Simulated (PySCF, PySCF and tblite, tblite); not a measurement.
# C4H9N: a path driven as rotation about a bond, and NMR exchange, part 2 of 3

PySCF and tblite. Atoms count from 0. The steps go on from the part before.

## Step 9: Shieldings, saddle of leg 1: PBE0/pcSseg-1 in dichloromethane

Job settings and geometry (Å):

```
{"job": {"kind": "nmr", "xc": "PBE0", "basis": "pcSseg-1", "solvent": "dichloromethane", "pop": false}, "charge": 0, "multiplicity": 1}
C      1.967989    -0.808302    -0.809917
N      0.766301    -0.318167    -0.310579
C     -0.309936     0.130150     0.120176
C     -0.420766     1.443669     0.898157
C     -1.651090    -0.583186    -0.066719
H      2.438183    -1.446417    -0.039222
H      2.718415    -0.022310    -1.051192
H      1.862760    -1.450877    -1.712964
H     -0.836628     1.265878     1.905441
H      0.565505     1.917437     0.995568
H     -1.110385     2.141315     0.391621
H     -2.373701     0.070424    -0.585643
H     -1.517993    -1.506850    -0.646000
H     -2.098654    -0.832764     0.911273
```

Output:

```text
coarse grid: 10992 points
cycle   1  E = -212.1805630207  dE =  3.868e-01  |g| = 4.147e-01  |ddm| = 3.126e+00
cycle   2  E = -212.1589081464  dE =  2.165e-02  |g| = 5.386e-01  |ddm| = 8.982e-01
cycle   3  E = -212.2209734402  dE = -6.207e-02  |g| = 1.062e-01  |ddm| = 5.895e-01
cycle   4  E = -212.2233896965  dE = -2.416e-03  |g| = 2.443e-02  |ddm| = 9.430e-02
cycle   5  E = -212.2235290490  dE = -1.394e-04  |g| = 2.888e-03  |ddm| = 2.432e-02
cycle   6  E = -212.2235307460  dE = -1.697e-06  |g| = 1.024e-03  |ddm| = 2.908e-03
final grid: 104176 points
cycle   7  E = -212.2523319795  dE = -2.190e-05  |g| = 6.537e-03  |ddm| = 1.802e-02
cycle   8  E = -212.2523314144  dE =  5.651e-07  |g| = 6.786e-03  |ddm| = 1.322e-02
cycle   9  E = -212.2523434119  dE = -1.200e-05  |g| = 2.013e-04  |ddm| = 6.480e-03
cycle  10  E = -212.2523434185  dE = -6.650e-09  |g| = 1.182e-04  |ddm| = 2.134e-04
cycle  11  E = -212.2523434215  dE = -3.002e-09  |g| = 1.687e-05  |ddm| = 7.448e-05
cycle  12  E = -212.2523434215  dE = -3.695e-11  |g| = 1.070e-05  |ddm| = 2.336e-05
converged SCF energy = -212.2523434215

GIAO shielding tensors (ppm)
atom      isotropic    diamagn.    paramagn.     s11        s22        s33       span
  0 C      149.611     243.000     -93.389    133.985    141.880    172.969     38.985
  1 N     -140.728     336.293    -477.021   -693.223    -78.151    349.191   1042.414
  2 C       35.592     253.662    -218.069    -25.812      9.515    123.074    148.886
  3 C      153.051     250.735     -97.683    130.590    138.388    190.177     59.587
  4 C      153.107     250.730     -97.623    130.747    138.383    190.190     59.443
  5 H       26.322      27.729      -1.407     23.673     25.176     30.116      6.443
  6 H       26.292      27.847      -1.555     21.648     25.884     31.342      9.694
  7 H       26.292      27.848      -1.556     21.633     25.879     31.364      9.730
  8 H       29.074      29.692      -0.618     26.351     28.438     32.433      6.083
  9 H       30.118      30.759      -0.640     26.794     28.900     34.661      7.867
 10 H       29.088      29.682      -0.594     26.292     28.486     32.487      6.196
 11 H       29.090      29.686      -0.596     26.281     28.510     32.479      6.198
 12 H       30.118      30.756      -0.638     26.790     28.900     34.664      7.874
 13 H       29.080      29.688      -0.608     26.366     28.417     32.457      6.091
```

It took 8.8 s on 1 thread of Arm Neoverse V1, shared host; peak memory 0.7 GiB.

Key values: HOMO -5.28 eV, LUMO 0.45 eV; dipole 0.30 D.

## Step 10: Barriers, rates and exchange

Job settings and geometry (Å):

```
{"job": {"smiles": "CN=C(C)C", "charge": 0, "mult": 1, "motion": "rotation", "what": "imine", "atoms": [2, 1], "drives": [{"terms": [["t", [3, 2, 1, 0], 0.5], ["t", [4, 2, 1, 0], 0.5]], "by": 180, "n": 12}], "study": "path", "level": {"kind": "nmr", "xc": "PBE0", "basis": "pcSseg-1", "solvent": "dichloromethane"}, "fields": [90, 270, 800], "first": 5, "seed": 956, "refine": {"xc": "B3LYP", "basis": "def2-SVP"}, "kind": "path"}, "charge": 0, "multiplicity": 1}
C      1.852904    -0.614359    -0.500513
N      0.444832    -0.864480    -0.626775
C     -0.406000    -0.118638    -0.070511
C     -0.089888     1.090246     0.771859
C     -1.855202    -0.443742    -0.249388
H      2.177962    -0.624926     0.544866
H      2.129697     0.355977    -0.924758
H      2.379113    -1.399368    -1.042642
H      0.530058     0.798575     1.620243
H      0.480168     1.810936     0.184744
H     -0.994592     1.565588     1.138936
H     -2.369739     0.395698    -0.714858
H     -1.963306    -1.325388    -0.873369
H     -2.316684    -0.626593     0.720001
```

Output:

```text
stationary points (kcal/mol above the start)
  n  kind          group   xTB      DFT    lowest mode
  0  minimum      Cs       0.00     0.00      79.6
  1  saddle       Cs      19.99    28.34    -409.1
  2  minimum      Cs      -0.00     0.00      78.3

GFN2-xTB energies: T/K, barrier G, reaction G (kcal/mol), k forward, k back (1/s)
 150.00    18.49    -0.00   7.25e-15   7.21e-15
 200.00    18.45    -0.00   5.81e-08   5.77e-08
 250.00    18.42    -0.00   0.000825    0.00082
 298.15    18.41    -0.00      0.401      0.398
 350.00    18.40    -0.00       46.9       46.7
 400.00    18.42    -0.00   1.44e+03   1.44e+03
 500.00    18.48    -0.00   1.75e+05   1.74e+05

B3LYP-D3(BJ)/def2-SVP energies: T/K, barrier G, reaction G (kcal/mol), k forward, k back (1/s)
 150.00    22.40    -0.00   1.43e-20   1.43e-20
 200.00    22.36    -0.00   3.07e-12   3.05e-12
 250.00    22.33    -0.00   3.12e-07    3.1e-07
 298.15    22.32    -0.00   0.000541   0.000539
 350.00    22.32    -0.00      0.169      0.168
 400.00    22.33    -0.00       10.5       10.4
 500.00    22.39    -0.00    3.4e+03   3.39e+03

PBE0/pcSseg-1 + D3(BJ), IEF-PCM dichloromethane energies: T/K, barrier G, reaction G (kcal/mol), k forward, k back (1/s)
 150.00    26.84    -0.00   4.85e-27   4.83e-27
 200.00    26.80    -0.00    4.3e-17   4.28e-17
 250.00    26.77    -0.00   4.09e-11   4.07e-11
 298.15    26.76    -0.00   3.01e-07   2.99e-07
 350.00    26.76    -0.00   0.000285   0.000283
 400.00    26.77    -0.00     0.0393     0.0391
 500.00    26.83    -0.00       38.9       38.8
```

Barriers by level (kcal/mol; entropies in cal/(mol K)). Zero-point and thermal terms come from xTB in every row. ΔG‡ leaves symmetry out; the rate counts equivalent paths (a factor of 2); effective ΔG‡, where given, is the barrier that would give that rate by Eyring's equation alone:

```
                                          level    ΔE‡  with zero-point    ΔH‡  ΔS‡  ΔG‡ (298 K)  ΔE of reaction  k at 298 K (1/s)  effective ΔG‡
                                       GFN2-xTB  19.99            18.65  18.71  1.0        18.41            0.00               0.4          17.99
                          B3LYP-D3(BJ)/def2-SVP  23.90            22.57  22.62  1.0        22.32            0.00           0.00054          21.91
PBE0/pcSseg-1 + D3(BJ), IEF-PCM dichloromethane  28.35            27.01  27.06  1.0        26.76            0.00             3e-07          26.35
```

Sites that the driver pairs across this motion, and where their lines would merge (no couplings; faster rotations or exchange between molecules can average them sooner):

```
 nucleus                    sites: shielding (ppm)  proton frequency (MHz)  spread (Hz)  coalescence (K)  lines at 298 K
$^{13}$C                      C3: 165.9; C4: 151.6                      90          324              559               2
$^{13}$C                      C3: 165.9; C4: 151.6                     270          973              585               2
$^{13}$C                      C3: 165.9; C4: 151.6                     800         2883              614               2
 $^{1}$H  H8, H9, H10: 29.45; H11, H12, H13: 29.15                      90           27              508               2
 $^{1}$H  H8, H9, H10: 29.45; H11, H12, H13: 29.15                     270           81              529               2
 $^{1}$H  H8, H9, H10: 29.45; H11, H12, H13: 29.15                     800          239              552               2
```

## Step 11: Shieldings, start: PBE0/cc-pVDZ

Job settings and geometry (Å):

```
{"job": {"kind": "nmr", "xc": "PBE0", "basis": "cc-pVDZ", "pop": false}, "charge": 0, "multiplicity": 1}
C      1.848641    -0.608514    -0.493024
N      0.438364    -0.898363    -0.646052
C     -0.418034    -0.139040    -0.084319
C     -0.066862     1.075589     0.753490
C     -1.882915    -0.449853    -0.249851
H      2.171508    -0.636955     0.565545
H      2.118134     0.393188    -0.879482
H      2.446413    -1.350211    -1.043332
H      0.568284     0.789355     1.608981
H      0.513941     1.803312     0.161587
H     -0.960453     1.582936     1.142276
H     -2.411359     0.399767    -0.716792
H     -2.007046    -1.344635    -0.873276
H     -2.359295    -0.617048     0.732084
```

Output:

```text
coarse grid: 10992 points
cycle   1  E = -212.2739399369  dE =  3.452e-01  |g| = 4.027e-01  |ddm| = 6.448e+00
cycle   2  E = -212.2403249448  dE =  3.361e-02  |g| = 5.716e-01  |ddm| = 1.634e+00
cycle   3  E = -212.3143112679  dE = -7.399e-02  |g| = 1.281e-01  |ddm| = 9.040e-01
cycle   4  E = -212.3180368183  dE = -3.726e-03  |g| = 2.622e-02  |ddm| = 2.054e-01
cycle   5  E = -212.3182027253  dE = -1.659e-04  |g| = 3.545e-03  |ddm| = 4.215e-02
cycle   6  E = -212.3182055576  dE = -2.832e-06  |g| = 1.010e-03  |ddm| = 6.193e-03
final grid: 104176 points
cycle   7  E = -212.3280583324  dE = -3.295e-05  |g| = 7.652e-03  |ddm| = 5.911e-02
cycle   8  E = -212.3280571443  dE =  1.188e-06  |g| = 7.997e-03  |ddm| = 2.997e-02
cycle   9  E = -212.3280745742  dE = -1.743e-05  |g| = 2.342e-04  |ddm| = 1.523e-02
cycle  10  E = -212.3280745847  dE = -1.045e-08  |g| = 1.309e-04  |ddm| = 5.298e-04
cycle  11  E = -212.3280745887  dE = -4.071e-09  |g| = 2.680e-05  |ddm| = 2.365e-04
cycle  12  E = -212.3280745889  dE = -1.631e-10  |g| = 5.033e-06  |ddm| = 4.844e-05
converged SCF energy = -212.3280745889

GIAO shielding tensors (ppm)
atom      isotropic    diamagn.    paramagn.     s11        s22        s33       span
  0 C      157.931     248.228     -90.297    143.073    145.695    185.025     41.952
  1 N      -69.950     324.772    -394.721   -385.639    -77.793    253.584    639.224
  2 C       28.659     253.984    -225.325    -73.850     22.442    137.384    211.235
  3 C      178.135     250.764     -72.629    167.016    175.492    191.895     24.880
  4 C      165.941     248.200     -82.259    143.645    156.572    197.606     53.961
  5 H       28.644      31.253      -2.609     25.135     27.952     32.846      7.711
  6 H       28.647      31.287      -2.640     25.128     27.993     32.821      7.693
  7 H       27.712      29.193      -1.481     24.302     27.051     31.783      7.481
  8 H       29.708      31.451      -1.743     25.883     28.541     34.698      8.815
  9 H       29.695      31.436      -1.741     25.871     28.528     34.686      8.815
 10 H       29.813      31.101      -1.289     25.980     30.071     33.388      7.408
 11 H       29.341      29.520      -0.179     26.448     28.433     33.142      6.694
 12 H       29.473      29.338       0.135     26.290     27.913     34.216      7.926
 13 H       29.341      29.524      -0.183     26.453     28.425     33.146      6.693
```

It took 7.2 s on 1 thread of Arm Neoverse V1, shared host; peak memory 0.55 GiB.

Key values: HOMO -6.64 eV, LUMO 0.44 eV; dipole 1.90 D.

## Step 12: Single-point energy, saddle of leg 1: PBE0/cc-pVDZ

Job settings and geometry (Å):

```
{"job": {"kind": "sp", "xc": "PBE0", "basis": "cc-pVDZ", "pop": false}, "charge": 0, "multiplicity": 1}
C      1.967989    -0.808302    -0.809917
N      0.766301    -0.318167    -0.310579
C     -0.309936     0.130150     0.120176
C     -0.420766     1.443669     0.898157
C     -1.651090    -0.583186    -0.066719
H      2.438183    -1.446417    -0.039222
H      2.718415    -0.022310    -1.051192
H      1.862760    -1.450877    -1.712964
H     -0.836628     1.265878     1.905441
H      0.565505     1.917437     0.995568
H     -1.110385     2.141315     0.391621
H     -2.373701     0.070424    -0.585643
H     -1.517993    -1.506850    -0.646000
H     -2.098654    -0.832764     0.911273
```

Output:

```text
coarse grid: 10992 points
cycle   1  E = -212.2315792381  dE =  4.255e-01  |g| = 4.164e-01  |ddm| = 6.481e+00
cycle   2  E = -212.2012478150  dE =  3.033e-02  |g| = 5.672e-01  |ddm| = 1.675e+00
cycle   3  E = -212.2731372405  dE = -7.189e-02  |g| = 1.216e-01  |ddm| = 9.479e-01
cycle   4  E = -212.2765246365  dE = -3.387e-03  |g| = 2.208e-02  |ddm| = 1.890e-01
cycle   5  E = -212.2766432234  dE = -1.186e-04  |g| = 4.261e-03  |ddm| = 3.704e-02
cycle   6  E = -212.2766472969  dE = -4.073e-06  |g| = 1.742e-03  |ddm| = 9.015e-03
final grid: 104176 points
cycle   7  E = -212.2858681556  dE = -1.583e-05  |g| = 7.449e-03  |ddm| = 4.774e-02
cycle   8  E = -212.2858652910  dE =  2.865e-06  |g| = 8.145e-03  |ddm| = 3.028e-02
cycle   9  E = -212.2858837377  dE = -1.845e-05  |g| = 6.133e-04  |ddm| = 1.576e-02
cycle  10  E = -212.2858838187  dE = -8.094e-08  |g| = 2.057e-04  |ddm| = 1.048e-03
cycle  11  E = -212.2858838270  dE = -8.294e-09  |g| = 8.950e-05  |ddm| = 3.604e-04
cycle  12  E = -212.2858838287  dE = -1.691e-09  |g| = 1.114e-05  |ddm| = 1.188e-04
cycle  13  E = -212.2858838287  dE = -2.524e-11  |g| = 1.611e-06  |ddm| = 2.171e-05
converged SCF energy = -212.2858838287
```

Run time: 4.1 s. Hardware: 1 thread of Arm Neoverse V1, shared host; peak memory 0.55 GiB.

In short: HOMO -5.07 eV, LUMO 0.62 eV; dipole 0.19 D.

[end of part 2 of 3]
